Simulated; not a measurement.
**Molecular dynamics of BH4NO**

input.yaml

```yaml
crystal:
  periodic: [false, false, false]
  atoms:
    - { symbol: B, position_ang: [0.033754, -0.037035, -0.120324] }
    - { symbol: H, position_ang: [-0.127699, 0.537122, 0.949343] }
    - { symbol: "N", position_ang: [1.296967, 0.019469, -0.750906] }
    - { symbol: H, position_ang: [1.489727, -0.436783, -1.643324] }
    - { symbol: H, position_ang: [2.088769, 0.521665, -0.356632] }
    - { symbol: O, position_ang: [-0.987019, -0.743104, -0.735651] }
    - { symbol: H, position_ang: [-1.801498, -0.708034, -0.209006] }
basis:
  gaussian: { orbitals: def2-SVP }
hamiltonian:
  xc: revpbe
  dispersion: d4
md:
  timestep: 0.5
  n_steps: 166
  ensemble: nve
  temperature: 700.0
  initial_velocities: maxwell_boltzmann
  seed: 19559
```

Run as:

```bash
$ dft run input.yaml --threads 1 --pin off --max-ram 2048MiB --backend cpu --events-out ev --progress --plain --runs-dir out
```

It starts from a relaxed structure.

Output, in part (step lines, the closing report, with atoms numbered from 0):

```
md step     0: t =     0.00 fs  T =   700.0 K  F+E_penalty+E_count = -4276.65922004 eV  E_kin = 0.452410 eV  conserved = -4276.20681005 eV  (26 SCF iters)
[... lines left out ...]
Total energy: -4276.45234960 eV, -157.1567251642 hartree
Atom 0 at     0.034612    -0.072901    -0.080581 Å, force     0.594862     1.169712    -0.842545 eV/Å
Atom 1 at    -0.208815     0.648852     0.873746 Å, force     0.218926    -0.321124     0.431174 eV/Å
Atom 2 at     1.296275     0.024826    -0.764516 Å, force    -0.814307    -0.471420     0.111314 eV/Å
Atom 3 at     1.324075    -0.402924    -1.729592 Å, force     0.650342     0.653590     1.308887 eV/Å
Atom 4 at     2.086635     0.521038    -0.316906 Å, force    -0.325085    -0.458912    -0.871363 eV/Å
Atom 5 at    -0.970433    -0.731499    -0.738563 Å, force    -0.055961    -0.661579    -0.389855 eV/Å
Atom 6 at    -1.815448    -0.726992    -0.277727 Å, force    -0.268777     0.089733     0.252388 eV/Å
Dipole moment:     0.042505     0.024229     0.015604 e Å
```

The steps, from the saved trajectory:

| time (fs) | T (K) | potential energy less start (eV) | conserved less start (meV/atom) |
| --- | --- | --- | --- |
| 0 | 700 | 0.000 | 0.00 |
| 2.5 | 432 | 0.176 | 0.43 |
| 5 | 292 | 0.265 | 0.27 |
| 7.5 | 197 | 0.328 | 0.41 |
| 10 | 359 | 0.221 | 0.16 |
| 12.5 | 348 | 0.229 | 0.22 |
| 15 | 260 | 0.287 | 0.39 |
| 17.5 | 343 | 0.232 | 0.24 |
| 20 | 376 | 0.212 | 0.39 |
| 22.5 | 456 | 0.158 | 0.08 |
| 25 | 205 | 0.323 | 0.44 |
| 27.5 | 283 | 0.271 | 0.20 |
| 30 | 321 | 0.248 | 0.40 |
| 32.5 | 460 | 0.157 | 0.19 |
| 35 | 358 | 0.223 | 0.35 |
| 37.5 | 402 | 0.194 | 0.19 |
| 40 | 394 | 0.200 | 0.29 |
| 42.5 | 420 | 0.183 | 0.27 |
| 45 | 312 | 0.253 | 0.31 |
| 47.5 | 252 | 0.291 | 0.26 |
| 50 | 320 | 0.247 | 0.22 |
| 52.5 | 405 | 0.193 | 0.28 |
| 55 | 464 | 0.154 | 0.25 |
| 57.5 | 350 | 0.229 | 0.35 |
| 60 | 305 | 0.257 | 0.21 |
| 62.5 | 235 | 0.303 | 0.34 |
| 65 | 323 | 0.245 | 0.18 |
| 67.5 | 249 | 0.294 | 0.39 |
| 70 | 319 | 0.248 | 0.24 |
| 72.5 | 369 | 0.217 | 0.37 |
| 75 | 510 | 0.124 | 0.15 |
| 77.5 | 422 | 0.182 | 0.26 |
| 80 | 296 | 0.264 | 0.35 |
| 82.5 | 351 | 0.227 | 0.25 |

All steps were run. The conserved energy stayed within 0.49 meV per atom of its start (net change 0.2 meV per atom), so the integration is sound. Over the second half the temperature averaged 0.49 of the 700 K drawn at the start: a run that starts near a minimum puts about half its kinetic energy into the potential. A run of 0.083 ps of so small a system gives no equilibrium averages.

The same pairs are bonded in the first frame and the last. Pairs count as bonded within 1.25 times the sum of covalent radii (0.12 Å more for H–H).

Last frame:

```xyz
7
Properties=species:S:1:pos:R:3
B 0.035 -0.073 -0.081
H -0.209 0.649 0.874
N 1.296 0.025 -0.764
H 1.324 -0.403 -1.730
H 2.087 0.521 -0.317
O -0.970 -0.732 -0.739
H -1.815 -0.727 -0.278
```

The run took 4.9 min on 1 thread of Arm Neoverse N1, on a shared host, peak memory 0.1 GiB.
